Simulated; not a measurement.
**Two structures, one formula**

The two ends of one reaction step of C$_{2}$H$_{4}$OS, singlet (PBE0-D4/def2-TZVP).

A:

H1  (-1.580, -1.351, -0.783)
S2  (0.775, -0.999, -1.652)
C3  (-0.051, -0.355, -0.407)
C4  (0.460, 0.659, 0.554)
O5  (-1.308, -0.692, -0.126)
H6  (-0.180, 1.546, 0.521)
H7  (1.485, 0.932, 0.322)
H8  (0.400, 0.260, 1.570)
(Å)

B:

```tsv
atom	x (Å)	y (Å)	z (Å)
H1	-0.7302	-1.8996	-1.6672
S2	0.3787	-1.2374	-1.3005
C3	-0.4768	-0.1836	-0.1338
C4	0.4525	0.7283	0.6152
O5	-1.6607	-0.2290	0.0360
H6	-0.1051	1.5953	0.9668
H7	1.2990	1.0394	0.0020
H8	0.8425	0.1867	1.4814
```

Basis: def2-TZVPP; cores frozen in the correlated methods. B3LYP uses VWN-RPA correlation.

**Question.** Which structure is lower at CCSD(T), and by how much? (An estimate is asked for; the value comes from the calculation.)

**Answer.** By the calculation: B, by 9.3 kJ/mol (electronic energy, against the other). By their contacts, A is C₂H₄OS (CC(O)=S) and B is C₂H₄OS ([CH3][C]([O])[SH]).

All methods give the same order:

```csv
method,E(B) − E(A) (kJ/mol)
SPW92,-1.7
PBE-D4,-13.0
BLYP-D4,-17.0
r2SCAN-D4,-12.2
B97M-V,-12.0
PBE0-D4,-9.5
B3LYP-D4,-13.2
r2SCAN0-D4,-8.6
BHLYP-D4,-10.5
CAM-B3LYP-D4,-11.5
wB97X-V,-13.6
wB97M-V,-8.4
B2PLYP,-10.8
PBE-QIDH,-6.8
RPA on PBE,-12.0
HF,-14.9
MP2,-6.6
CCSD,-10.6
CCSD(T),-9.3
```

T1 diagnostic: at most 0.017.

Labels in which every atom is bracketed show which atoms are joined, not bond orders.

For scale, one of the runs: CCSD(T)/def2-TZVPP, 191 basis functions, launched by `dft run in.yaml --threads 2 --pin off --events-out ev --progress --plain --max-ram 4352MiB`. The run took 35 s on 2 CPU threads of an Intel Xeon Platinum 8488C (shared host), with 2.1 GiB of host memory at its peak.
